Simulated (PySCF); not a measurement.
Isomers of C3H6O. Gas-phase values, no solvent. One relaxed conformer stands for each flexible species; it need not be the lowest. Strings in code marks are SMILES.

The four lowest singlet excitations (Tamm–Dancoff). Method: M06-2X/def2-TZVP // B3LYP-D3(BJ)/def2-TZVP in PySCF. Excitations are Tamm–Dancoff values on a coarser integration grid. The basis has no diffuse functions, so Rydberg states are missing or too high.

```tsv
state	energy (eV)	wavelength (nm)	oscillator strength
S1	7.28	170	0.001
S2	7.96	156	0.028
S3	8.38	148	0.000
S4	8.93	139	0.007
```

Q: Say which member gives these states.
(A) `CC(C)=O`
(B) `C[C@@H]1CO1`
(C) `C/C=C\O` (C–C–O–H torsion 0°)
(D) `C1COC1`

A: D, `C1COC1`
